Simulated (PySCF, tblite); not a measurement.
# C6H3F4I, a complex of two parts: infrared bands, interaction energy, NMR shifts, core binding energies and electronic excitations

Aim: the infrared bands, interaction energy, NMR shifts, core binding energies and electronic excitations of `Fc1cc(F)cc(F)c1` with `FI`.

Computed with tblite 0.8.0 and PySCF 2.14.0; each step states its level. No surroundings beyond the atoms listed, unless a continuum is named. Atoms count from 0, parts from 1.

1 further run of the same task is left out (for a known fault of the program).

## Step 1: Starting point

14 atoms, charge 0, multiplicity 1; geometry: rigid parts in contact. Parts: 1 = atoms 0–11, `Fc1cc(F)cc(F)c1`, charge 0; 2 = atoms 12–13, `FI`, charge 0.

## Step 2: Docking the parts with GFN2-xTB

Job settings and geometry (Å):

```
{"job": {"kind": "dock", "xc": "GFN2-xTB", "basis": "xTB"}, "charge": 0, "multiplicity": 1, "parts": [{"atoms": "0-11", "charge": 0, "multiplicity": 1}, {"atoms": "12-13", "charge": 0, "multiplicity": 1}]}
F     -0.129494     2.700884     0.131859
C     -0.064962     1.363712     0.065106
C     -1.244474     0.642860    -0.002821
C     -1.149340    -0.736405    -0.065711
F     -2.276337    -1.459310    -0.128334
C      0.066542    -1.397614    -0.064884
C      1.214349    -0.627080    -0.000157
F      2.405514    -1.241778    -0.001374
C      1.177927     0.754860     0.066602
H     -2.201431     1.137547    -0.006856
H      0.117655    -2.472659    -0.113397
H      2.084050     1.334984     0.119967
I     -1.357694     0.270166    -3.198050
F     -0.494790    -0.249275    -4.870969
```

Method: GFN2-xTB search for minima from random contacts, gas phase.

The run is started by

```console
> OMP_NUM_THREADS=1 python cluster_run.py task.json out
```

One launch serves the whole session: the jobs run in the order shown.

Standard output:

```text
step      E/eV     max force
  0   -1008.93647    0.263
  1   -1008.93812    0.171
  2   -1008.93970    0.167
  3   -1008.94618    0.222
  4   -1008.95013    0.254
  5   -1008.95683    0.343
  6   -1008.96404    0.389
  7   -1008.97238    0.327
  8   -1008.97825    0.168
  9   -1008.98120    0.152
 10   -1008.98301    0.143
 11   -1008.98506    0.118
 12   -1008.98705    0.108
 13   -1008.98850    0.089
 14   -1008.98957    0.096
 15   -1008.99082    0.103
 16   -1008.99246    0.110
 17   -1008.99420    0.111
 18   -1008.99557    0.118
 19   -1008.99651    0.087
 20   -1008.99733    0.079
 21   -1008.99833    0.105
 22   -1008.99958    0.150
 23   -1009.00131    0.181
 24   -1009.00384    0.183
 25   -1009.00676    0.163
 26   -1009.00890    0.115
 27   -1009.00984    0.060
 28   -1009.01021    0.054
 29   -1009.01064    0.066
 30   -1009.01108    0.069
 31   -1009.01140    0.049
 32   -1009.01164    0.040
 33   -1009.01181    0.042
 34   -1009.01201    0.045
 35   -1009.01230    0.054
 36   -1009.01261    0.048
 37   -1009.01287    0.034
 38   -1009.01311    0.048
 39   -1009.01335    0.052
 40   -1009.01362    0.045
 41   -1009.01389    0.041
 42   -1009.01418    0.049
 43   -1009.01449    0.053
 44   -1009.01481    0.043
 45   -1009.01513    0.047
 46   -1009.01550    0.056
 47   -1009.01598    0.065
 48   -1009.01654    0.067
 49   -1009.01703    0.054
 50   -1009.01736    0.042
 51   -1009.01761    0.050
 52   -1009.01788    0.056
 53   -1009.01825    0.059
 54   -1009.01877    0.062
 55   -1009.01948    0.077
 56   -1009.02034    0.087
 57   -1009.02110    0.064
 58   -1009.02160    0.053
 59   -1009.02189    0.042
 60   -1009.02213    0.038
 61   -1009.02243    0.051
 62   -1009.02281    0.047
 63   -1009.02317    0.044
 64   -1009.02338    0.044
 65   -1009.02348    0.042
 66   -1009.02362    0.041
 67   -1009.02385    0.038
 68   -1009.02417    0.052
 69   -1009.02449    0.050
 70   -1009.02478    0.048
 71   -1009.02507    0.040
 72   -1009.02538    0.042
 73   -1009.02569    0.045
 74   -1009.02592    0.034
 75   -1009.02606    0.027
 76   -1009.02615    0.021
 77   -1009.02621    0.013

distinct minima (kcal/mol above the lowest): 0.00 1.74
binding energy -3.784 kcal/mol
```

Hardware: 1 thread of Intel Xeon Platinum 8375C at 2.90GHz, shared host.

The steps of the relaxation:

```tsv
step	energy from step 0 (eV)	largest force (eV/Å)
0	0.0000	0.2631
3	-0.0097	0.2220
6	-0.0276	0.3882
9	-0.0447	0.1516
12	-0.0506	0.1080
15	-0.0543	0.1031
18	-0.0591	0.1182
21	-0.0619	0.1044
24	-0.0674	0.1826
27	-0.0734	0.0602
30	-0.0746	0.0696
33	-0.0753	0.0416
36	-0.0761	0.0471
39	-0.0769	0.0519
42	-0.0777	0.0484
45	-0.0787	0.0466
48	-0.0801	0.0672
51	-0.0811	0.0508
54	-0.0823	0.0622
57	-0.0846	0.0634
60	-0.0857	0.0380
63	-0.0867	0.0436
66	-0.0872	0.0410
69	-0.0880	0.0497
72	-0.0889	0.0422
75	-0.0896	0.0269
77	-0.0897	0.0124
```

Close pairs (by a distance rule), those that changed most:

```tsv
bond	before (Å)	after (Å)	change (Å)
I12–F13	1.953	1.962	+0.009
C1–C2	1.384	1.389	+0.005
C2–C3	1.384	1.389	+0.005
C3–F4	1.340	1.336	-0.004
F0–C1	1.340	1.336	-0.004
C6–F7	1.340	1.337	-0.004
C3–C5	1.384	1.383	-0.001
C5–C6	1.384	1.385	+0.001
```

Contacts between the parts in the structure taken on (a selection, picked against the atoms' radii; other short pairs can be missing):

```tsv
atoms	distance (Å)	kind (by distance and angle)	angle (°)
C2···I12	3.13	inside the van der Waals sum	–
```

Minima and a leading contact of each: 0.00 kcal/mol, C2···I12 3.13 Å (inside the van der Waals sum); 1.74 kcal/mol, F7···I12 3.34 Å (inside the van der Waals sum).

## Step 3: Harmonic vibrations: GFN2-xTB

Job settings and geometry (Å):

```
{"job": {"kind": "ir", "xc": "GFN2-xTB", "basis": "xTB"}, "charge": 0, "multiplicity": 1, "parts": [{"atoms": "0-11", "charge": 0, "multiplicity": 1}, {"atoms": "12-13", "charge": 0, "multiplicity": 1}]}
F     -0.141065     2.638161    -0.179825
C     -0.062650     1.307410    -0.085231
C     -1.236704     0.566318    -0.120713
C     -1.129463    -0.812469     0.006239
F     -2.247159    -1.544510     0.000870
C      0.089376    -1.451528     0.141091
C      1.228295    -0.663735     0.155318
F      2.418551    -1.258300     0.282670
C      1.180877     0.716139     0.046898
H     -2.198736     1.048124    -0.185985
H      0.150634    -2.522812     0.234842
H      2.081319     1.307275     0.066648
I     -1.032407     0.394233    -3.236952
F     -0.953351     0.296585    -5.194889
```

Method: GFN2-xTB harmonic vibrations, gas phase.

Standard output:

```text
mode    cm-1     km/mol
  1      22.7      0.12
  2      25.7      0.01
  3      55.4      1.06
  4      60.3      2.42
  5      68.0      5.92
  6     202.0      2.16
  7     230.0      0.03
  8     239.6     11.91
  9     305.7      5.90
 10     306.4      6.66
 11     460.3    192.23
 12     464.6      7.06
 13     464.9     24.68
 14     509.4      0.01
 15     558.9      0.33
 16     564.4      0.11
 17     571.3      0.05
 18     631.2      3.84
 19     823.8    138.92
 20     864.2      3.64
 21     869.7      0.13
 22     989.4      1.08
 23    1005.9     85.05
 24    1008.4     98.24
 25    1109.1     97.36
 26    1110.9     96.02
 27    1177.9      0.02
 28    1329.9      0.05
 29    1341.5     21.33
 30    1443.5     75.93
 31    1452.3     85.17
 32    1585.3    152.22
 33    1592.2    212.35
 34    3122.2      4.00
 35    3131.9      2.24
 36    3134.0      2.08
```

The strongest bands and the atoms that carry them:

```tsv
cm⁻¹	km/mol	atoms
460	192.2	F13 78 %, I12 11 %
824	138.9	H9 31 %, H10 25 %, H11 24 %
1008	98.2	C5 18 %, C8 17 %, F7 14 %, H10 13 %
1109	97.4	H9 41 %, C1 11 %, C3 11 %
1585	152.2	C2 27 %, C6 26 %, C3 12 %, C1 12 %
1592	212.3	C5 23 %, C8 23 %, C3 20 %, C1 20 %
```

Strongest bands of the parts alone (cm⁻¹, km/mol): part 1: 1005 (117), 1596 (169), 1596 (169); part 2: 480 (127).

On forming the cluster at 298.15 K and 1 atm (harmonic, kcal/mol): zero-point energy +0.27, all enthalpy terms beyond the electronic energy +0.84, −TΔS +8.45.

## Step 4: Interaction energy: PBE0-D3(BJ)/def2-SVP

The job, as its differences from that of step 3:

```diff
@@ -1,2 +1,2 @@
-{"job": {"kind": "ir", "xc": "GFN2-xTB", "basis": "xTB"}, "charge": 0, "multiplicity": 1, "parts": [{"atoms": "0-11", "charge": 0, "multiplicity": 1}, {"atoms": "12-13", "charge": 0, "multiplicity": 1}]}
+{"job": {"kind": "inter", "xc": "PBE0", "basis": "def2-SVP", "disp": "d3bj", "pairs": false}, "charge": 0, "multiplicity": 1, "parts": [{"atoms": "0-11", "charge": 0, "multiplicity": 1}, {"atoms": "12-13", "charge": 0, "multiplicity": 1}]}
 F     -0.141065     2.638161    -0.179825
```

Level: PBE0-D3(BJ)/def2-SVP interaction energy, counterpoise and uncorrected, gas phase.

Standard output:

```text
part 1, own basis, geometry of the cluster
coarse grid: 11640 points
cycle   1  E = -528.8411135467  dE =  1.664e+00  |g| = 7.440e-01  |ddm| = 4.577e+00
cycle   2  E = -528.7692221122  dE =  7.189e-02  |g| = 1.002e+00  |ddm| = 1.665e+00
cycle   3  E = -528.9379108123  dE = -1.687e-01  |g| = 9.765e-02  |ddm| = 1.047e+00
cycle   4  E = -528.9396507613  dE = -1.740e-03  |g| = 3.592e-02  |ddm| = 1.336e-01
cycle   5  E = -528.9399319166  dE = -2.812e-04  |g| = 9.453e-03  |ddm| = 4.583e-02
cycle   6  E = -528.9399517190  dE = -1.980e-05  |g| = 1.582e-03  |ddm| = 1.496e-02
cycle   7  E = -528.9399522467  dE = -5.277e-07  |g| = 1.661e-04  |ddm| = 1.892e-03
final grid: 118176 points
cycle   8  E = -529.0121458295  dE = -2.730e-05  |g| = 7.867e-03  |ddm| = 2.975e-02
cycle   9  E = -529.0121323086  dE =  1.352e-05  |g| = 1.194e-02  |ddm| = 2.033e-02
cycle  10  E = -529.0121592388  dE = -2.693e-05  |g| = 8.294e-04  |ddm| = 1.266e-02
cycle  11  E = -529.0121593840  dE = -1.451e-07  |g| = 1.148e-04  |ddm| = 1.098e-03
cycle  12  E = -529.0121593863  dE = -2.318e-09  |g| = 3.332e-05  |ddm| = 2.298e-04
cycle  13  E = -529.0121593865  dE = -1.930e-10  |g| = 1.900e-05  |ddm| = 5.232e-05
converged SCF energy = -529.0121593865

part 2, own basis, geometry of the cluster
coarse grid: 13328 points
cycle   1  E = -395.6799765478  dE = -2.947e+01  |g| = 3.001e+00  |ddm| = 8.082e+00
cycle   2  E = -395.9044611260  dE = -2.245e-01  |g| = 2.762e+00  |ddm| = 6.826e+00
cycle   3  E = -397.2366957522  dE = -1.332e+00  |g| = 7.196e-01  |ddm| = 3.025e+00
cycle   4  E = -397.2978840011  dE = -6.119e-02  |g| = 4.041e-01  |ddm| = 7.405e-01
cycle   5  E = -397.3282392633  dE = -3.036e-02  |g| = 2.191e-02  |ddm| = 2.952e-01
cycle   6  E = -397.3283469301  dE = -1.077e-04  |g| = 3.301e-03  |ddm| = 2.294e-02
cycle   7  E = -397.3283489298  dE = -2.000e-06  |g| = 5.224e-04  |ddm| = 2.691e-03
final grid: 25648 points
cycle   8  E = -397.3283364007  dE =  1.157e-07  |g| = 9.827e-04  |ddm| = 1.342e-03
cycle   9  E = -397.3283358615  dE =  5.392e-07  |g| = 1.949e-03  |ddm| = 2.169e-03
cycle  10  E = -397.3283365983  dE = -7.368e-07  |g| = 4.080e-05  |ddm| = 1.360e-03
cycle  11  E = -397.3283365988  dE = -4.461e-10  |g| = 2.610e-06  |ddm| = 6.131e-05
converged SCF energy = -397.3283365988

part 1, own basis, relaxed alone
coarse grid: 11640 points
cycle   1  E = -528.8404102900  dE =  1.660e+00  |g| = 7.464e-01  |ddm| = 4.594e+00
cycle   2  E = -528.7663518872  dE =  7.406e-02  |g| = 1.011e+00  |ddm| = 1.687e+00
cycle   3  E = -528.9378403992  dE = -1.715e-01  |g| = 9.895e-02  |ddm| = 1.062e+00
cycle   4  E = -528.9396340672  dE = -1.794e-03  |g| = 3.614e-02  |ddm| = 1.346e-01
cycle   5  E = -528.9399189036  dE = -2.848e-04  |g| = 9.453e-03  |ddm| = 4.608e-02
cycle   6  E = -528.9399387196  dE = -1.982e-05  |g| = 1.583e-03  |ddm| = 1.506e-02
cycle   7  E = -528.9399392487  dE = -5.291e-07  |g| = 1.584e-04  |ddm| = 1.889e-03
final grid: 118176 points
cycle   8  E = -529.0119433443  dE = -2.730e-05  |g| = 7.948e-03  |ddm| = 3.129e-02
cycle   9  E = -529.0119295258  dE =  1.382e-05  |g| = 1.206e-02  |ddm| = 2.059e-02
cycle  10  E = -529.0119571191  dE = -2.759e-05  |g| = 8.579e-04  |ddm| = 1.284e-02
cycle  11  E = -529.0119572735  dE = -1.544e-07  |g| = 1.183e-04  |ddm| = 1.127e-03
cycle  12  E = -529.0119572760  dE = -2.452e-09  |g| = 3.479e-05  |ddm| = 2.373e-04
cycle  13  E = -529.0119572762  dE = -1.994e-10  |g| = 2.057e-05  |ddm| = 5.475e-05
converged SCF energy = -529.0119572762

part 2, own basis, relaxed alone
coarse grid: 13328 points
cycle   1  E = -395.6918194254  dE = -2.948e+01  |g| = 2.998e+00  |ddm| = 8.082e+00
cycle   2  E = -395.9260979872  dE = -2.343e-01  |g| = 2.745e+00  |ddm| = 6.815e+00
cycle   3  E = -397.2370064671  dE = -1.311e+00  |g| = 7.194e-01  |ddm| = 3.015e+00
cycle   4  E = -397.2989505535  dE = -6.194e-02  |g| = 3.987e-01  |ddm| = 7.349e-01
cycle   5  E = -397.3283997733  dE = -2.945e-02  |g| = 2.110e-02  |ddm| = 2.910e-01
cycle   6  E = -397.3284999624  dE = -1.002e-04  |g| = 3.270e-03  |ddm| = 2.227e-02
cycle   7  E = -397.3285020216  dE = -2.059e-06  |g| = 4.713e-04  |ddm| = 2.786e-03
final grid: 25648 points
cycle   8  E = -397.3284557226  dE =  7.809e-08  |g| = 7.942e-04  |ddm| = 1.112e-03
cycle   9  E = -397.3284553849  dE =  3.377e-07  |g| = 1.556e-03  |ddm| = 1.743e-03
cycle  10  E = -397.3284558497  dE = -4.648e-07  |g| = 3.544e-05  |ddm| = 1.084e-03
cycle  11  E = -397.3284558500  dE = -2.656e-10  |g| = 1.964e-06  |ddm| = 5.246e-05
converged SCF energy = -397.3284558500

cluster
final grid: 143824 points
cycle   1  E = -926.3459377515  dE = -1.020e-02  |g| = 5.841e-02  |ddm| = 1.167e+00
cycle   2  E = -926.3452974674  dE =  6.403e-04  |g| = 7.849e-02  |ddm| = 2.454e-01
cycle   3  E = -926.3469372007  dE = -1.640e-03  |g| = 1.764e-02  |ddm| = 1.347e-01
cycle   4  E = -926.3470094302  dE = -7.223e-05  |g| = 4.830e-03  |ddm| = 2.362e-02
cycle   5  E = -926.3470129801  dE = -3.550e-06  |g| = 2.140e-03  |ddm| = 6.981e-03
cycle   6  E = -926.3470140659  dE = -1.086e-06  |g| = 4.826e-04  |ddm| = 3.374e-03
cycle   7  E = -926.3470141189  dE = -5.304e-08  |g| = 1.600e-04  |ddm| = 6.764e-04
cycle   8  E = -926.3470141242  dE = -5.295e-09  |g| = 2.375e-05  |ddm| = 1.854e-04
cycle   9  E = -926.3470141243  dE = -1.046e-10  |g| = 1.407e-05  |ddm| = 3.883e-05
converged SCF energy = -926.3470141243

part 1 in the basis of the cluster
final grid: 143824 points
cycle   1  E = -529.0127845160  dE = -6.303e-04  |g| = 1.636e-03  |ddm| = 1.776e-01
cycle   2  E = -529.0127861903  dE = -1.674e-06  |g| = 4.393e-04  |ddm| = 5.154e-03
cycle   3  E = -529.0127861906  dE = -3.179e-10  |g| = 4.889e-04  |ddm| = 1.026e-03
cycle   4  E = -529.0127862324  dE = -4.181e-08  |g| = 7.704e-05  |ddm| = 5.112e-04
cycle   5  E = -529.0127862339  dE = -1.440e-09  |g| = 1.858e-05  |ddm| = 1.018e-04
cycle   6  E = -529.0127862340  dE = -8.856e-11  |g| = 6.276e-06  |ddm| = 2.947e-05
converged SCF energy = -529.0127862340

part 2 in the basis of the cluster
final grid: 143824 points
cycle   1  E = -397.3290370316  dE = -6.997e-04  |g| = 3.173e-03  |ddm| = 4.149e-01
cycle   2  E = -397.3290381599  dE = -1.128e-06  |g| = 4.406e-03  |ddm| = 1.335e-02
cycle   3  E = -397.3290420544  dE = -3.895e-06  |g| = 9.661e-04  |ddm| = 4.103e-03
cycle   4  E = -397.3290422265  dE = -1.722e-07  |g| = 2.428e-04  |ddm| = 1.172e-03
cycle   5  E = -397.3290422414  dE = -1.482e-08  |g| = 2.512e-05  |ddm| = 3.477e-04
cycle   6  E = -397.3290422415  dE = -1.305e-10  |g| = 3.378e-06  |ddm| = 3.650e-05
converged SCF energy = -397.3290422415

Interaction energy (kcal/mol)
  counterpoise       -6.003
  uncorrected        -6.842
  dispersion part    -2.749
  deformation        -0.052
  binding            -6.055

Decomposition of the uncorrected value (kcal/mol)
  electrostatic      -4.068
  Pauli               7.053
  orbital            -7.078
  dispersion         -2.749

Charge of each part in the cluster: 0.058 -0.058
```

Wall time 100 s (1 thread of Intel Xeon Platinum 8375C at 2.90GHz, shared host); peak memory 0.64 GiB.

Contacts at this geometry (a selection, picked against the atoms' radii; other short pairs can be missing):

```tsv
atoms	distance (Å)	kind (by distance and angle)	angle (°)
C2···I12	3.13	inside the van der Waals sum	–
```

The decomposition goes in steps from the parts' own densities: electrostatics between them unchanged, then the rise on making their orbitals orthogonal (called Pauli here; it holds the exchange-correlation between the parts too, so it can be small or negative at long range), then orbital relaxation, then the dispersion term. Charges of the parts share the cluster's density out in proportion to the parts' own densities.

The SCF energies in the log hold no dispersion term; the tabulated energies do.

The parts:

```tsv
part	SMILES	deformation (kcal/mol)	HOMO alone (eV)	charge in the cluster (e)
1	Fc1cc(F)cc(F)c1	-0.13	-7.69	0.058
2	FI	0.07	-8.01	-0.058
```

A deformation below zero shows that the part was relaxed at another level.

0.13 electrons are displaced on forming the cluster; the change lies nearest to I12 17 %; C2 15 %; F13 14 %; C1, C3, C6 about 7 % each.

(Part 1 of 3 ends here.)
